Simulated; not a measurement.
# Cubic perovskite KTaO3: dielectric constant ε0 (ions relaxed) by level of theory

No measured dielectric constant is used here.

| level (code) | value | cell (Å³/atom) |
|---|---|---|
| LDA | 194 | 12.35 |
| PBE | 436 | 12.69 |
| PBEsol | 559 | 12.66 |

Density-functional levels without +SOC have no spin–orbit coupling. Values are at the level's own equilibrium cell; PBE at the measured cell. K meshes differ between the levels. The program's density-functional and Hartree–Fock values are scalar-relativistic unless marked +SOC, with PAW data made under PBE.

The program is a code for electronic structure.
